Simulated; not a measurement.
**C5H10S: molecular dynamics**

Aim: follow the molecule's vibrations and see whether its bonds hold. The start is relaxed first. Runs: 166 steps of 0.5 fs under a Langevin thermostat at 500 K; 166 steps of 0.5 fs under a Langevin thermostat at 700 K; 120 steps of 2 fs at constant energy, with velocities drawn for 500 K. SMILES of the start: CC1SC1(C)C.

Program: an electronic-structure code. Level of theory: RKS B3LYP/STO-3G. These are calculated values, not measurements.

### 1 The system as given

Bond lengths (14 of 16 bonds, heavy atoms first): C1–C2 1.474 Å, C2–S3 1.721 Å, C2–C4 1.462 Å, S3–C4 1.685 Å, C4–C5 1.508 Å, C4–C6 1.579 Å, C1–H7 1.147 Å, C1–H8 1.062 Å, C1–H9 1.084 Å, C2–H10 1.082 Å, C5–H11 1.075 Å, C5–H12 1.092 Å, C5–H13 1.047 Å, C6–H14 1.101 Å. Angles (14 of 31 angles, heavy atoms first): C1–C2–S3 117.1°, C1–C2–C4 126.9°, S3–C2–C4 63.3°, C2–S3–C4 50.8°, C2–C4–S3 65.8°, C2–C4–C5 122.2°, C2–C4–C6 118.8°, S3–C4–C5 118.5°, S3–C4–C6 113.6°, C5–C4–C6 110.9°, C1–C2–H10 108.9°, S3–C2–H10 116.4°, C4–C2–H10 117.2°, C2–C1–H7 107.6°.

As a file:

```xyz
16

C     0.6743    0.6994    1.8442
C     0.9825    0.1456    0.5137
S     0.9317   -1.5659    0.3448
C     0.0293   -0.3897   -0.4563
C     0.2196   -0.2251   -1.9436
C    -1.5054   -0.4080   -0.0845
H     0.2756    1.7643    1.6919
H    -0.0964    0.1951    2.3723
H     1.5174    0.8238    2.5137
H     1.8609    0.6420    0.1217
H    -0.2530   -1.0262   -2.4832
H    -0.1943    0.7377   -2.2500
H     1.2376   -0.1705   -2.1833
H    -2.0726   -1.1311   -0.6908
H    -1.9478    0.5495   -0.2456
H    -1.6822   -0.6638    0.9793
```

### 2 Preparing the start

Input file input.yaml:

```yaml
crystal:
  periodic: [false, false, false]
  atoms:
    - { symbol: C, position_ang: [0.6743, 0.6994, 1.8442] }
    - { symbol: C, position_ang: [0.9825, 0.1456, 0.5137] }
    - { symbol: S, position_ang: [0.9317, -1.5659, 0.3448] }
    - { symbol: C, position_ang: [0.0293, -0.3897, -0.4563] }
    - { symbol: C, position_ang: [0.2196, -0.2251, -1.9436] }
    - { symbol: C, position_ang: [-1.5054, -0.408, -0.0845] }
    - { symbol: H, position_ang: [0.2756, 1.7643, 1.6919] }
    - { symbol: H, position_ang: [-0.0964, 0.1951, 2.3723] }
    - { symbol: H, position_ang: [1.5174, 0.8238, 2.5137] }
    - { symbol: H, position_ang: [1.8609, 0.642, 0.1217] }
    - { symbol: H, position_ang: [-0.253, -1.0262, -2.4832] }
    - { symbol: H, position_ang: [-0.1943, 0.7377, -2.25] }
    - { symbol: H, position_ang: [1.2376, -0.1705, -2.1833] }
    - { symbol: H, position_ang: [-2.0726, -1.1311, -0.6908] }
    - { symbol: H, position_ang: [-1.9478, 0.5495, -0.2456] }
    - { symbol: H, position_ang: [-1.6822, -0.6638, 0.9793] }
basis:
  gaussian: { orbitals: STO-3G }
hamiltonian:
  xc: b3lyp
relax:
  f_tol: 0.02
  max_steps: 40
scf:
  lower_state_search: "off"
```

Run with:

```bash
$ dft run input.yaml --threads 1 --pin off --max-ram 2048MiB --backend cpu --events-out ev --progress --plain --runs-dir out
```

Standard output:

```text
Warning: RAYON_NUM_THREADS=1 ignored (pool sized by the plan → 1); use --threads N
The last accepted step is kept in <dir> (removed where the run ends without a failure and the disk answers)
Engine: dft, aarch64-unknown-linux-gnu
Functional definition: B3LYP
  parameter a0 = 0.2
  parameter ax = 0.72
  parameter ac = 0.81
  exchange = (1 - a0 - ax)*slater_x + ax*b88_x + a0*exact_x
  correlation = (1 - ac)*vwn_rpa_c + ac*lyp_c
these checks for a lower state are left out or cut short: stability, starts, cluster_reference, orbital_swaps, neighbouring_geometries, increment
652 factors; integrals over basis functions are off by at most 1.3e-5 eV
mean field evaluation 1: about -15998.2410 eV, gradient 1.1e1 eV
mean field evaluation 2: about -15998.1784 eV, gradient 1.3e1 eV
mean field evaluation 4: about -15998.6669 eV, gradient 2.4e-1 eV
mean field evaluation 8: about -15998.5893 eV, gradient 5.2e-3 eV
mean field -15998.58933269 eV, -587.9373137430 hartree, gradient 3.1e-6 eV, S^2 0.000000; 0 other end points of the search recorded, 0 dependent functions left out
the calculation of the forces begins
reference -15998.58954905 eV, -587.9373216941 hartree; 28, 28 occupied and 16, 16 virtual orbitals, 652 factors
relax step   1: F+E_penalty+E_count = -15998.58933269 eV  Δ(F+E_penalty+E_count) = +0.000e0 eV  max|allowed force component| = 6.483e0 eV/Å  Δτ_max = 0.0000 Å  (12 SCF iters, accepted)
these checks for a lower state are left out or cut short: stability, starts, cluster_reference, orbital_swaps, neighbouring_geometries, increment
652 factors; integrals over basis functions are off by at most 1.6e-5 eV
mean field evaluation 16: about -15999.6549 eV, gradient 2.0e-1 eV
mean field -15999.56007890 eV, -587.9729880084 hartree, gradient 2.3e-6 eV, S^2 0.000000; 0 other end points of the search recorded, 0 dependent functions left out
the calculation of the forces begins
reference -15999.56029548 eV, -587.9729959673 hartree; 28, 28 occupied and 16, 16 virtual orbitals, 652 factors
relax step   2: F+E_penalty+E_count = -15999.56007890 eV  Δ(F+E_penalty+E_count) = -9.707e-1 eV  max|allowed force component| = 2.217e0 eV/Å  Δτ_max = 0.1755 Å  (16 SCF iters, accepted)
these checks for a lower state are left out or cut short: stability, starts, cluster_reference, orbital_swaps, neighbouring_geometries, increment
652 factors; integrals over basis functions are off by at most 1.4e-5 eV
mean field -15999.68502269 eV, -587.9775796078 hartree, gradient 1.1e-6 eV, S^2 0.000000; 0 other end points of the search recorded, 0 dependent functions left out
the calculation of the forces begins
reference -15999.68524056 eV, -587.9775876144 hartree; 28, 28 occupied and 16, 16 virtual orbitals, 652 factors
relax step   3: F+E_penalty+E_count = -15999.68502269 eV  Δ(F+E_penalty+E_count) = -1.249e-1 eV  max|allowed force component| = 5.952e-1 eV/Å  Δτ_max = 0.0875 Å  (17 SCF iters, accepted)
these checks for a lower state are left out or cut short: stability, starts, cluster_reference, orbital_swaps, neighbouring_geometries, increment
652 factors; integrals over basis functions are off by at most 1.6e-5 eV
mean field evaluation 32: about -15999.6981 eV, gradient 1.8e-4 eV
mean field -15999.69811534 eV, -587.9780607540 hartree, gradient 1.2e-6 eV, S^2 0.000000; 0 other end points of the search recorded, 0 dependent functions left out
the calculation of the forces begins
reference -15999.69833322 eV, -587.9780687607 hartree; 28, 28 occupied and 16, 16 virtual orbitals, 652 factors
relax step   4: F+E_penalty+E_count = -15999.69811534 eV  Δ(F+E_penalty+E_count) = -1.309e-2 eV  max|allowed force component| = 1.036e-1 eV/Å  Δτ_max = 0.0353 Å  (17 SCF iters, accepted)
these checks for a lower state are left out or cut short: stability, starts, cluster_reference, orbital_swaps, neighbouring_geometries, increment
652 factors; integrals over basis functions are off by at most 1.6e-5 eV
mean field -15999.69891475 eV, -587.9780901315 hartree, gradient 2.7e-6 eV, S^2 0.000000; 0 other end points of the search recorded, 0 dependent functions left out
the calculation of the forces begins
reference -15999.69913266 eV, -587.9780981398 hartree; 28, 28 occupied and 16, 16 virtual orbitals, 652 factors
relax step   5: F+E_penalty+E_count = -15999.69891475 eV  Δ(F+E_penalty+E_count) = -7.994e-4 eV  max|allowed force component| = 1.873e-2 eV/Å  Δτ_max = 0.0078 Å  (12 SCF iters, accepted)
Total energy: -15999.69913266 eV, -587.9780981398 hartree
Atom 0 at     0.631405     0.780245     1.867547 Å, force     0.004231    -0.018703    -0.011130 eV/Å
Atom 1 at     1.030282     0.108078     0.533020 Å, force     0.007105     0.018212     0.012538 eV/Å
Atom 2 at     1.051876    -1.705654     0.368350 Å, force    -0.005912     0.013757    -0.001756 eV/Å
Atom 3 at    -0.017598    -0.461300    -0.443611 Å, force    -0.013260    -0.017829    -0.006032 eV/Å
Atom 4 at     0.214164    -0.197103    -1.956801 Å, force     0.002672     0.005186     0.009161 eV/Å
Atom 5 at    -1.521052    -0.421989    -0.059094 Å, force     0.018726    -0.002948    -0.006223 eV/Å
Atom 6 at     0.271154     1.806727     1.686901 Å, force    -0.002339     0.005773    -0.000720 eV/Å
Atom 7 at    -0.160730     0.218466     2.383565 Å, force     0.001396     0.000973     0.001135 eV/Å
Atom 8 at     1.504352     0.838721     2.537325 Å, force     0.000229     0.002170     0.003843 eV/Å
Atom 9 at     1.868734     0.633640     0.045284 Å, force    -0.002372    -0.006130    -0.001579 eV/Å
Atom 10 at    -0.283993    -0.968391    -2.566065 Å, force    -0.001564     0.003257     0.000286 eV/Å
Atom 11 at    -0.202841     0.783664    -2.240206 Å, force     0.003109     0.001753    -0.003598 eV/Å
Atom 12 at     1.288129    -0.203175    -2.197301 Å, force    -0.004367    -0.003957     0.001750 eV/Å
Atom 13 at    -2.088678    -1.131920    -0.681412 Å, force    -0.004807    -0.002828     0.000506 eV/Å
Atom 14 at    -1.933491     0.586408    -0.229458 Å, force    -0.000975     0.001082    -0.001389 eV/Å
Atom 15 at    -1.674513    -0.689318     0.996257 Å, force    -0.001874     0.000230     0.003207 eV/Å
Dipole moment:    -0.076151     0.156038    -0.031718 e Å
Checks for a lower state left out: stability, starts, cluster_reference, orbital_swaps, neighbouring_geometries, increment
```

It took 14 s on 1 thread of an Arm CPU, shared host; peak memory 0.1 GiB.

Relaxation path:

```csv
step,energy from step 1 (eV),largest force component (eV/Å)
1,0.0000,6.4830
2,-0.9707,2.2168
3,-1.0957,0.5952
4,-1.1088,0.1036
5,-1.1096,0.0187
```

Step 1 is the start.

After: Bond lengths (14 of 16 bonds, heavy atoms first): C1–C2 1.547 Å, C2–S3 1.821 Å, C2–C4 1.541 Å, S3–C4 1.831 Å, C4–C5 1.553 Å, C4–C6 1.552 Å, C1–H7 1.103 Å, C1–H8 1.100 Å, C1–H9 1.102 Å, C2–H10 1.103 Å, C5–H11 1.102 Å, C5–H12 1.103 Å, C5–H13 1.101 Å, C6–H14 1.102 Å. Angles (14 of 31 angles, heavy atoms first): C1–C2–S3 120.9°, C1–C2–C4 122.1°, S3–C2–C4 65.4°, C2–S3–C4 49.9°, C2–C4–S3 64.7°, C2–C4–C5 116.9°, C2–C4–C6 119.5°, S3–C4–C5 117.4°, S3–C4–C6 118.2°, C5–C4–C6 112.4°, C1–C2–H10 111.7°, S3–C2–H10 115.2°, C4–C2–H10 114.4°, C2–C1–H7 110.3°.

### 3 Run 1

166 steps of 0.5 fs under a Langevin thermostat at 500 K, from the relaxed start.

Input file input.yaml:

```yaml
crystal:
  periodic: [false, false, false]
  atoms:
    - { symbol: C, position_ang: [0.631405, 0.780245, 1.867547] }
    - { symbol: C, position_ang: [1.030282, 0.108078, 0.53302] }
    - { symbol: S, position_ang: [1.051876, -1.705654, 0.36835] }
    - { symbol: C, position_ang: [-0.017598, -0.4613, -0.443611] }
    - { symbol: C, position_ang: [0.214164, -0.197103, -1.956801] }
    - { symbol: C, position_ang: [-1.521052, -0.421989, -0.059094] }
    - { symbol: H, position_ang: [0.271154, 1.806727, 1.686901] }
    - { symbol: H, position_ang: [-0.16073, 0.218466, 2.383565] }
    - { symbol: H, position_ang: [1.504352, 0.838721, 2.537325] }
    - { symbol: H, position_ang: [1.868734, 0.63364, 0.045284] }
    - { symbol: H, position_ang: [-0.283993, -0.968391, -2.566065] }
    - { symbol: H, position_ang: [-0.202841, 0.783664, -2.240206] }
    - { symbol: H, position_ang: [1.288129, -0.203175, -2.197301] }
    - { symbol: H, position_ang: [-2.088678, -1.13192, -0.681412] }
    - { symbol: H, position_ang: [-1.933491, 0.586408, -0.229458] }
    - { symbol: H, position_ang: [-1.674513, -0.689318, 0.996257] }
basis:
  gaussian: { orbitals: STO-3G }
hamiltonian:
  xc: b3lyp
md:
  timestep: 0.5
  n_steps: 166
  ensemble: nvt_langevin
  temperature: 500.0
  initial_velocities: maxwell_boltzmann
  seed: 373955
  friction: 0.5
scf:
  lower_state_search: "off"
```

Run with:

```bash
$ dft run input.yaml --threads 1 --pin off --max-ram 2048MiB --backend cpu --events-out ev --progress --plain --runs-dir out
```

Standard output, shortened:

```text
Warning: RAYON_NUM_THREADS=1 ignored (pool sized by the plan → 1); use --threads N
[...]
[... 1 set-up line as earlier in the session ...]
[...]
653 factors; integrals over basis functions are off by at most 1.3e-5 eV
[...]
mean field -15999.69883097 eV, -587.9780870529 hartree, gradient 3.9e-6 eV, S^2 0.000000; 0 other end points of the search recorded, 0 dependent functions left out
[...]
reference -15999.69904890 eV, -587.9780950617 hartree; 28, 28 occupied and 16, 16 virtual orbitals, 653 factors
[...]
md step    40: t =    20.00 fs  T =   418.3 K  F+E_penalty+E_count = -15999.08568200 eV  E_kin = 0.865026 eV  (19 SCF iters)
[...]
md step    60: t =    30.00 fs  T =   506.1 K  F+E_penalty+E_count = -15998.81116446 eV  E_kin = 1.046768 eV  (19 SCF iters)
[...]
md step    79: t =    39.50 fs  T =   644.0 K  F+E_penalty+E_count = -15999.11068034 eV  E_kin = 1.331969 eV  (19 SCF iters)
md step    80: t =    40.00 fs  T =   542.8 K  F+E_penalty+E_count = -15999.05732102 eV  E_kin = 1.122685 eV  (19 SCF iters)
```

### 4 The output, continued: dynamics from the start

Output, continued, shortened:

```text
md step    81: t =    40.50 fs  T =   570.2 K  F+E_penalty+E_count = -15999.00371669 eV  E_kin = 1.179264 eV  (19 SCF iters)
[...]
md step   102: t =    51.00 fs  T =   437.7 K  F+E_penalty+E_count = -15999.04934410 eV  E_kin = 0.905319 eV  (19 SCF iters)
[...]
md step   123: t =    61.50 fs  T =   605.4 K  F+E_penalty+E_count = -15998.98252887 eV  E_kin = 1.251977 eV  (19 SCF iters)
[...]
Atom 13 at    -2.214811    -1.057234    -0.704163 Å, force     1.481644     0.085114     1.043264 eV/Å
Atom 14 at    -1.983699     0.561636    -0.245632 Å, force     0.346074     0.464639     0.895458 eV/Å
Atom 15 at    -1.741052    -0.763611     1.030478 Å, force    -0.099668     0.337834     0.224985 eV/Å
Dipole moment:    -0.070947     0.141961    -0.037299 e Å
Checks for a lower state left out: stability, starts, cluster_reference, orbital_swaps, neighbouring_geometries, increment
```

It took 7.5 min on 1 thread of an Arm CPU, shared host; peak memory 0.1 GiB.

### 5 What the atoms did

One step in 7; energies are changes from step 0:

```csv
time (fs),T (K),potential energy change (meV/atom)
0.0,469,0.0
3.5,446,20.9
7.0,478,31.6
10.5,723,31.8
14.0,398,61.2
17.5,726,37.9
21.0,480,35.2
24.5,478,49.0
28.0,455,53.3
31.5,651,70.5
35.0,617,60.6
38.5,722,37.4
42.0,542,49.2
45.5,491,40.2
49.0,363,39.2
52.5,459,43.6
56.0,442,50.7
59.5,520,38.5
63.0,401,53.0
66.5,500,33.6
70.0,420,43.9
73.5,351,30.9
77.0,429,47.6
80.5,442,40.7
83.0,326,47.4
```

time (fs), T (K) and a bar:
```
      0.0        469 #############
      3.5        446 ############
      7.0        478 ##############
     11.0        646 ##########################
     14.5        486 ###############
     18.0        637 #########################
     21.5        542 ###################
     25.5        338 ####
     29.0        532 ##################
     32.5        707 ##############################
     36.0        557 ####################
     39.5        644 ##########################
     43.5        551 ###################
     47.0        350 #####
     50.5        406 #########
     54.0        475 ##############
     57.5        275 
     61.5        605 #######################
     65.0        504 ################
     68.5        433 ###########
     72.0        434 ###########
     76.0        549 ###################
     79.5        537 ##################
     83.0        326 ###
```

(Continued in part 2 of 3.)
